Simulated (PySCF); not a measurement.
# One shape, several levels: O3 (SMILES O=[O+][O-])

We compute a comparison of 4 runs (BCCD(T)/STO-6G, CCSDT(Q)/STO-6G, CCSDTQ/STO-6G, QCISD(T)/STO-6G) of O3. Input form: a Python script.

Program for the calculation: PySCF 2.14.0.

17 further runs of the same task are left out: 8 that didn't finish, 9 set aside as unsound or not needed.

### 1 Starting point

The species is O3 (3 atoms), meant as a singlet with charge 0. SMILES: `O=[O+][O-]`. The shape is that of a PBE0-D4/def2-TZVP optimisation.

Bond lengths: O1–O2 1.238 Å, O2–O3 1.238 Å. Angles: O1–O2–O3 118.4°.

### 2 The energy at BCCD(T)/STO-6G (run 1)

The input, job.py:

```python
# O=[O+][O-]
from pyscf import gto, scf, cc
from pyscf.cc.bccd import bccd_kernel_

mol = gto.Mole()
mol.atom = '''
O    0.848700  -0.535900   0.409500
O   -0.228900  -0.317600  -0.159400
O   -0.619800   0.853500  -0.250100
'''
mol.verbose = 3
mol.basis = 'sto-6g'
mol.charge = 0
mol.max_memory = 1860
mol.build()

mf = scf.RHF(mol)
mf.conv_tol = 1e-10
mf.kernel()
if not mf.converged:
    mf = mf.newton().run(mf.mo_coeff, mf.mo_occ)

mycc = cc.CCSD(mf, frozen=3).run()
mycc = bccd_kernel_(mycc, diis=True)
e_t = mycc.ccsd_t()
etot = mycc.e_tot + e_t
print(f'total energy: {etot:.8f} hartree')
```

Launch:

```console
OMP_NUM_THREADS=1 python job.py
```

The program printed:

```text
converged SCF energy = -223.408840308494
E(CCSD) = -223.6359234685901  E_corr = -0.2270831600961056
BCCD loop starts.

[... 25 lines left out ...]
CCSD converged
[... 24 lines left out ...]
CCSD converged
[... 23 lines left out ...]
CCSD converged
[... 3 lines left out ...]
******** <class 'pyscf.cc.ccsd.CCSD'> ********
CC2 = 0
CCSD nocc = 9, nmo = 12
frozen orbitals 3
max_cycle = 50
direct = 0
conv_tol = 1e-07
conv_tol_normt = 1e-05
diis_space = 6
diis_start_cycle = 0
diis_start_energy_diff = 1e+09
Init E_corr(CCSD) = -0.238706318996386
cycle = 1  E_corr(CCSD) = -0.238706754285701  dE = -4.35289315e-07  norm(t1,t2) = 8.49154e-05
cycle = 2  E_corr(CCSD) = -0.238708294870074  dE = -1.54058437e-06  norm(t1,t2) = 1.5613e-05
cycle = 3  E_corr(CCSD) = -0.238707069231646  dE = 1.22563843e-06  norm(t1,t2) = 4.88079e-06
cycle = 4  E_corr(CCSD) = -0.238707398854526  dE = -3.2962288e-07  norm(t1,t2) = 2.40408e-06
cycle = 5  E_corr(CCSD) = -0.238707293118789  dE = 1.05735737e-07  norm(t1,t2) = 7.97539e-07
cycle = 6  E_corr(CCSD) = -0.238707292397246  dE = 7.21542937e-10  norm(t1,t2) = 3.62854e-07
CCSD converged
E(CCSD) = -223.6361573766535  E_corr = -0.2387072923972457
BCC iter:    3  E:    -223.636157376654  dE:   -2.403e-06  |t1|:    1.091e-06
CCSD(T) correction = -0.0170184123255666
total energy: -223.65317579 hartree
```

It took 1.1 s on 1 thread of Arm Neoverse V1, shared host; peak memory 0.1 GiB.

### 3 The energy at CCSDT(Q)/STO-6G (run 2)

The input, input.py:

```python
from pyscf import gto, scf, cc

system = gto.Mole()
system.atom = 'O 0.848700 -0.535900 0.409500; O -0.228900 -0.317600 -0.159400; O -0.619800 0.853500 -0.250100'
system.verbose = 3
system.max_memory = 1860
system.basis = 'sto-6g'
system.spin = 0
system.build()

myscf = scf.RHF(system)
myscf.conv_tol = 1e-10
myscf.kernel()
if not myscf.converged:
    myscf = myscf.newton().run(myscf.mo_coeff, myscf.mo_occ)

mycc = cc.CCSDT(myscf, frozen=3)
mycc.kernel()
e_bracket, e_q = mycc.ccsdt_q()
e_tot = mycc.e_tot + e_q
print(f'total energy: {e_tot:.8f} hartree')
```

Launch:

```console
OMP_NUM_THREADS=1 python input.py
```

The program printed:

```text
converged SCF energy = -223.408840308494
_make_eris_incore_RCCSDT

WARN: A large `blksize` is being used, which may cause large memory consumption
      for storing contraction intermediates. If memory is sufficient, consider using
      `pyscf.cc.rccsdt_highm.RCCSDT` instead.

RCCSDT converged
E(RCCSDT) = -223.6549729924511   E_corr = -0.2461326839570939
E_corr(same-spin) = -0.0390274748317039
E_corr(oppo-spin) = -0.20710520912539
_make_eris_incore_RCCSDT
total energy: -223.65668238 hartree
```

Run time: 2.9 s. Hardware: 1 thread of Arm Neoverse V1, shared host; peak memory 0.1 GiB.

Run 3 isn't shown in full; the table further down has it.

### 4 The energy at QCISD(T)/STO-6G (run 4)

The input, run.py:

```python
from pyscf import gto, scf, cc

mol = gto.M(
    atom='O 0.848700 -0.535900 0.409500; O -0.228900 -0.317600 -0.159400; O -0.619800 0.853500 -0.250100',
    basis='sto-6g',
    verbose=4,
    max_memory=1860,
    charge=0,
)

mf = scf.RHF(mol)
mf.conv_tol = 1e-10
mf.kernel()
if not mf.converged:
    mf = mf.newton().run(mf.mo_coeff, mf.mo_occ)

mycc = cc.QCISD(mf, frozen=3)
mycc.kernel()
e_t = mycc.qcisd_t()
e_tot = mycc.e_tot + e_t
print('E = %.10f Eh' % e_tot)
```

Launch:

```console
OMP_NUM_THREADS=1 python run.py
```

The program printed:

```text
PySCF version 2.14.0

[INPUT] num. atoms = 3
[INPUT] num. electrons = 24
[INPUT] charge = 0
[INPUT] spin (= nelec alpha-beta = 2S) = 0
[INPUT] symmetry False subgroup None
[INPUT] Mole.unit = angstrom
[INPUT] Symbol           X                Y                Z      unit          X                Y                Z       unit  Magmom
[INPUT]  1 O      0.848700000000  -0.535900000000   0.409500000000 AA    1.603810561918  -1.012704230154   0.773842848009 Bohr   0.0
[INPUT]  2 O     -0.228900000000  -0.317600000000  -0.159400000000 AA   -0.432558309913  -0.600177017162  -0.301222344256 Bohr   0.0
[INPUT]  3 O     -0.619800000000   0.853500000000  -0.250100000000 AA   -1.171252252005   1.612881247316  -0.472620503754 Bohr   0.0

[... 46 lines left out ...]
converged SCF energy = -223.408840308494
[... 11 lines left out ...]
Init t2, MP2 energy = -223.620689302655  E_corr(MP2) -0.211848994160636
[... 16 lines left out ...]
QCISD converged
[... 2 lines left out ...]
E = -223.6535611593 Eh
```

Run time: 0.82 s. Hardware: 1 thread of Arm Neoverse V1, shared host; peak memory 0.1 GiB.

### 5 All runs side by side

```csv
run,level,energy (Eh),correlation energy (mEh),wall time
1,BCCD(T)/STO-6G,-223.653176,-244.3,1.1 s
2,CCSDT(Q)/STO-6G,-223.656682,-247.8,2.9 s
3,CCSDTQ/STO-6G,-223.656852,-248.0,11 s
4,QCISD(T)/STO-6G,-223.653561,-244.7,0.82 s
```

### 6 What came out

| quantity | value |
| --- | --- |
| run 4: total energy | -223.65356 Eh |
| run 4: dipole moment (Hartree–Fock density) | 0.50 D |
| run 4: HOMO energy (Hartree–Fock orbitals) | -9.22 eV |
| run 4: LUMO energy (Hartree–Fock orbitals) | 2.97 eV |
| run 4: HOMO–LUMO gap (Hartree–Fock orbitals) | 12.19 eV |
| run 4: correlation energy (3 core orbitals frozen) | -244.7 mEh |
| run 4: (T) correction | -16.78 mEh |
| run 4: T1 diagnostic | 0.027 |

**Reading.** In runs 1, 2, 3, 4 the basis is minimal, so the values are rough. All runs together took 16 s, the longest 11 s.
